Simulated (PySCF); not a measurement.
## Nonlinear optical response: `CCNC(C)=O`, C4H9NO

Geometry:
| atom | x (Å) | y (Å) | z (Å) |
| --- | --- | --- | --- |
| C1 | -2.126 | -0.231 | 0.194 |
| C2 | -1.127 | -0.109 | -0.946 |
| N3 | 0.226 | -0.412 | -0.550 |
| C4 | 1.206 | 0.536 | -0.489 |
| C5 | 2.541 | 0.024 | 0.008 |
| O6 | 1.024 | 1.693 | -0.810 |
| H7 | -2.146 | -1.253 | 0.608 |
| H8 | -1.873 | 0.462 | 1.010 |
| H9 | -3.143 | 0.005 | -0.154 |
| H10 | -1.100 | 0.922 | -1.326 |
| H11 | -1.424 | -0.760 | -1.787 |
| H12 | 0.438 | -1.348 | -0.229 |
| H13 | 2.457 | -0.347 | 1.041 |
| H14 | 2.905 | -0.804 | -0.620 |
| H15 | 3.264 | 0.847 | -0.021 |

Method: quadratic response CAM-B3LYP/def2-TZVPD first hyperpolarisability, Taylor convention, gas phase in PySCF 2.14.0. Geometry: PBE0-D3(BJ)/def2-SVP.

(1) What is the first hyperpolarisability, and how does it disperse?

(2) Which lowest excitations, dipole and polarisabilities go with it?

Results:

(1) In au, Taylor convention; the vector part is βᵢ = ⅓ Σⱼ (βᵢⱼⱼ + βⱼᵢⱼ + βⱼⱼᵢ); β∥ is 3/5 of the vector part along the dipole, the dipole points from − to +:
| process | λ (nm) | β vector norm | β∥ | β HRS | depolarisation ratio |
| --- | --- | --- | --- | --- | --- |
| static β(0;0,0) | ∞ | 65.0 | -29.4 | 40.8 | 2.35 |
| second harmonic β(−2ω;ω,ω) | 1907 | 66.7 | -29.7 | 42.2 | 2.34 |
| Pockels β(−ω;ω,0) | 1907 | 65.5 | -29.5 | – | – |
| second harmonic β(−2ω;ω,ω) | 1064 | 70.8 | -30.4 | 45.5 | 2.31 |
| Pockels β(−ω;ω,0) | 1064 | 66.8 | -29.7 | – | – |

(2) S1 5.80 eV (f = 0.001); S2 6.38 eV (f = 0.006); S3 6.75 eV (f = 0.021); dipole 3.80 D; isotropic α 63.4 au static, 63.6 au at 1907 nm, 63.9 au at 1064 nm, 64.0 au at 953.5 nm, 65.5 au at 532 nm.

Time and hardware: the PySCF run behind this (15 atoms in its input) took 53 s (wall time) on one thread of Arm Neoverse V1, with a peak memory of 1.1 GiB. The host was shared with other jobs, which can slow a run.
